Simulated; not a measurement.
Spin states of LiH, started from a rough parent molecule geometry. Each multiplicity (1, 3) was relaxed separately, from its own PBE0/def2-TZVP geometry; that of the singlet:

```xyz
2

Li     0.4441     0.1574    -0.6452
H     -0.4441    -0.1574     0.6452
```

Charge 0. Energies are electronic, without zero-point terms. Runs at multiplicity 5 are not shown (unconverged, doubtful or too high), so this orders the listed states alone. The multiplicity alone is fixed; the spatial state is the one that the search reached.

Results with CCSD(T)/def2-TZVP (unrestricted):

| state | ΔE (kcal/mol) | <S²> of the reference | point group | bonding | Hessian |
|---|---|---|---|---|---|
| singlet | 0.0 | 0.00 | C∞v | same bonds | minimum |
| triplet | 50.4 | 2.00 | C∞v | separated Li + H (closest contact Li···H 5.8 Å), [H].[Li] | shallow minimum of a very loose contact (lowest mode 32 cm⁻¹) |

- singlet: Distances (Å): Li1–H2 1.594.
- triplet: Shortest distance (Å): Li1···H2 5.82.

triplet: Which piece holds the spin is not read from the run.
triplet: Distances between the pieces and their soft modes are only loosely converged.
